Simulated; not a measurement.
Two isomers of C4H7N: A = `C=C=C(C)N`, B = `NC1C=CC1`.

Isolated molecules relaxed with PBE0-D4/def2-TZVP; ΔE leaves out vibrations. CCSD(T)/CBS adds triple-zeta CCSD(T) − MP2 to the extrapolated MP2 energy (def2 sets, frozen cores). Functionals use def2-TZVPP. B3LYP here is the variant with VWN-RPA as its local correlation; programs differ in this. One conformer a species, not always the lowest.

Problem. Which isomer does CCSD(T)/CBS put lower? Give the gap. (Best estimate.)

Solution. The program gave: A, by 0.2 kcal/mol. So small a gap doesn't settle the order.

Problem. Give E(B) − E(A) in kcal/mol with PBE-D4, ωB97M-V, MP2/def2-TZVPP, B3LYP, LDA (SPW92), BLYP-D4, CCSD/def2-TZVPP. (Estimate.)

Solution. The calculation gave: PBE-D4 3.3, ωB97M-V 0.9, MP2/def2-TZVPP -1.2, B3LYP 6.7, LDA (SPW92) 0.5, BLYP-D4 8.6, CCSD/def2-TZVPP 0.2. The order is the other way round with MP2/def2-TZVPP.

Problem. Does the order hold for the free energy at 298.15 K (harmonic terms from PBE0-D4)? (An estimate is asked.)

Solution. Computed: Yes: G(B) − G(A) = +2.6 kcal/mol, for one conformer each.

Largest T1 diagnostic: 0.012.

Leaving LDA and LC-ωPBE aside and taking each functional with its dispersion term where it has one, the values, not all of them listed here, spread over 10.6 kcal/mol, from PBE-QIDH to BLYP-D4. LDA lies −3.2 kcal/mol from PBE without D4. From PBE to PBE0 (25 % exact exchange), in def2-TZVPP and without D4, E(B) − E(A) moves by −3.0 kcal/mol.

Wall-clock times of runs on species here (12 atoms): BLYP-D4/def2-TZVPP single point (2 runs), 1.2 to 2 s each; PBE0-D4/def2-TZVPP single point (2 runs), 2.3 to 4.5 s each; wB97M-V/def2-TZVPP single point (2 runs), 6.5 to 8.5 s each; PBE0-D4/def2-TZVP vibrational analysis (2 runs), 93 s to 2.1 min each. They ran on 4 threads of Arm Neoverse V2 or Intel Xeon Platinum 8581C. The hosts were shared with other jobs. The program was a development build.
